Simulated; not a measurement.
# Telling isomers of C3HFS+ apart by their spectra

These gas-phase data were calculated for one isomer of C3HFS+ at B3LYP/6-31G* (harmonic, unscaled wavenumbers; equilibrium rotational constants with average atomic masses):

```
rotational constants            : 12.11, 2.405, 2.006 GHz
all wavenumbers above 1500 cm⁻¹ : 3293, 1916
```

Candidates:

(1) the doublet with the links of `Fc1[cH+]c1[S]`
(2) the doublet with the links of `F/[C]=C/C#[S+]`

Problem. Which structure fits? Where the bands don't settle it, estimate the moments of inertia from typical bond lengths.

Solution. Candidate (1). The rotational constants decide: (2) would give 48.46, 1.456, 1.413 GHz.

The same quantities for all candidates:

```
     rotational constants (GHz)  wavenumbers above 1500 cm⁻¹  E above the lowest, B3LYP/6-31G* (kcal/mol)
(1)         12.11, 2.405, 2.006                   3293, 1916                                          0.0
(2)         48.46, 1.456, 1.413             3122, 1737, 1644                                          6.2
```

Open shells are spin-unrestricted. Programs: an electronic-structure code.

Run times: 4 timed runs behind this (inputs of 6 atoms) took 78 s to 3.5 min of wall time each, on one thread of Intel Xeon at 2.5 GHz (Skylake/Cascade Lake). The hosts were shared with other jobs. The program was a development build.
